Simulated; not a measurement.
Born–Oppenheimer molecular dynamics of BH3O (5 atoms, charge 0, multiplicity 1). It starts at the highest image of a converged band. Of that band: Neighbouring images differ by up to 1.5 eV, so the band resolves the path poorly. A vibrational analysis at the climbing image gives one clearly imaginary mode, 897i cm⁻¹: a first-order saddle point.

Method: RKS PBE-D4/cc-pVDZ.

```
ensemble                      : NVE (velocity Verlet)
time step                     : 0.5 fs
steps asked                   : 200
starting velocities drawn for : 100 K
seed                          : 10246
```

Frames 5 fs apart, positions in Å, forces in eV/Å.

Velocities at 30 fs (Å/ps):

```
B -2.17 0.64 -1.32
O 0.54 0.77 -1.37
H -1.39 8.18 6.10
H 20.97 -16.93 31.91
H -4.84 -10.33 -2.04
```

```xyz
5
Properties=species:S:1:pos:R:3:forces:R:3 time_fs=30 energy_less_start_eV=-0.071 T=283
B 0.061 0.035 -0.558 -0.19 -0.04 -0.02
O 0.691 -0.430 0.984 0.70 0.76 0.12
H 0.316 -0.005 1.803 -0.27 -0.22 -0.01
H 1.533 0.079 0.821 -0.25 -0.51 -0.03
H -1.157 -0.049 -0.242 0.01 0.00 -0.06
5
Properties=species:S:1:pos:R:3:forces:R:3 time_fs=35 energy_less_start_eV=-0.091 T=335
B 0.048 0.037 -0.565 0.08 -0.06 -0.09
O 0.698 -0.419 0.981 -0.28 0.33 0.31
H 0.295 -0.012 1.797 -0.15 -0.26 -0.06
H 1.605 -0.059 0.966 0.23 -0.03 -0.28
H -1.173 -0.099 -0.254 0.12 0.01 0.12
5
Properties=species:S:1:pos:R:3:forces:R:3 time_fs=40 energy_less_start_eV=-0.065 T=268
B 0.038 0.039 -0.573 0.41 -0.12 -0.11
O 0.703 -0.403 0.980 -0.05 0.04 -0.12
H 0.238 -0.073 1.789 0.23 -0.11 0.13
H 1.673 -0.224 1.054 -0.60 0.13 -0.12
H -1.165 -0.146 -0.238 0.01 0.06 0.22
5
Properties=species:S:1:pos:R:3:forces:R:3 time_fs=45 energy_less_start_eV=-0.045 T=215
B 0.036 0.037 -0.584 0.23 -0.23 0.12
O 0.705 -0.386 0.979 -0.77 -0.10 -0.28
H 0.226 -0.161 1.810 0.19 -0.13 0.17
H 1.665 -0.352 1.114 0.28 0.28 -0.03
H -1.151 -0.178 -0.175 0.07 0.17 0.03
5
Properties=species:S:1:pos:R:3:forces:R:3 time_fs=50 energy_less_start_eV=-0.038 T=199
B 0.039 0.030 -0.592 0.06 -0.29 0.43
O 0.699 -0.370 0.974 0.16 0.00 0.48
H 0.256 -0.284 1.862 0.03 -0.14 -0.30
H 1.665 -0.417 1.153 -0.21 0.21 -0.37
H -1.123 -0.170 -0.106 -0.04 0.23 -0.24
5
Properties=species:S:1:pos:R:3:forces:R:3 time_fs=55 energy_less_start_eV=-0.064 T=265
B 0.044 0.018 -0.590 0.15 -0.22 0.53
O 0.694 -0.355 0.973 0.12 -0.02 0.14
H 0.281 -0.430 1.872 -0.20 -0.04 -0.08
H 1.655 -0.435 1.116 0.20 0.12 -0.31
H -1.107 -0.108 -0.089 -0.26 0.16 -0.27
5
Properties=species:S:1:pos:R:3:forces:R:3 time_fs=60 energy_less_start_eV=-0.116 T=398
B 0.052 0.000 -0.577 0.00 -0.07 0.58
O 0.691 -0.340 0.975 -0.19 0.03 -0.15
H 0.275 -0.592 1.852 0.23 0.08 -0.21
H 1.664 -0.425 1.012 -0.09 -0.04 0.01
H -1.141 -0.010 -0.136 0.05 0.00 -0.22
5
Properties=species:S:1:pos:R:3:forces:R:3 time_fs=65 energy_less_start_eV=-0.115 T=396
B 0.060 -0.019 -0.552 0.02 0.17 0.24
O 0.685 -0.324 0.974 -0.22 0.13 -0.45
H 0.304 -0.735 1.805 0.18 0.07 0.06
H 1.657 -0.425 0.903 -0.21 -0.18 0.11
H -1.166 0.086 -0.231 0.23 -0.19 0.04
5
Properties=species:S:1:pos:R:3:forces:R:3 time_fs=70 energy_less_start_eV=-0.079 T=304
B 0.070 -0.034 -0.522 0.31 0.31 -0.27
O 0.675 -0.307 0.968 -0.25 -0.13 0.04
H 0.374 -0.862 1.763 -0.15 0.22 0.02
H 1.624 -0.465 0.814 0.17 -0.14 -0.09
H -1.148 0.140 -0.317 -0.09 -0.27 0.31
5
Properties=species:S:1:pos:R:3:forces:R:3 time_fs=75 energy_less_start_eV=-0.030 T=179
B 0.084 -0.043 -0.497 -0.07 0.41 -0.51
O 0.665 -0.292 0.960 0.73 -0.79 0.40
H 0.407 -0.935 1.731 -0.34 0.49 -0.19
H 1.592 -0.529 0.712 -0.30 0.16 0.05
H -1.142 0.131 -0.336 -0.02 -0.27 0.24
5
Properties=species:S:1:pos:R:3:forces:R:3 time_fs=80 energy_less_start_eV=-0.035 T=192
B 0.097 -0.043 -0.484 -0.57 0.40 -0.70
O 0.663 -0.286 0.959 0.51 -0.08 0.14
H 0.359 -0.916 1.676 -0.43 -0.11 0.40
H 1.535 -0.572 0.616 0.40 -0.05 0.11
H -1.140 0.061 -0.298 0.09 -0.16 0.06
5
Properties=species:S:1:pos:R:3:forces:R:3 time_fs=85 energy_less_start_eV=-0.035 T=191
B 0.099 -0.034 -0.484 -0.39 0.23 -0.22
O 0.669 -0.284 0.960 0.28 -0.52 0.27
H 0.235 -0.888 1.676 0.41 0.34 -0.34
H 1.527 -0.616 0.558 -0.19 -0.04 0.49
H -1.125 -0.046 -0.249 -0.10 0.00 -0.21
```

Of the whole run (100 fs, mean temperature of the second half 256 K): The conserved energy stayed within 0.035 meV per atom of its start (net change 0.022 meV per atom), so the integration is sound. The kinetic energy rose, since the run started high on the potential surface and went downhill. A run of 0.1 ps of so small a system gives no equilibrium averages. The orbitals stay closed-shell, which can raise the energy where a bond breaks towards radicals; this wasn't checked here.

Time of the run: 100 s on 1 thread of Arm Neoverse V2 (shared host), peak memory 0.078 GiB.
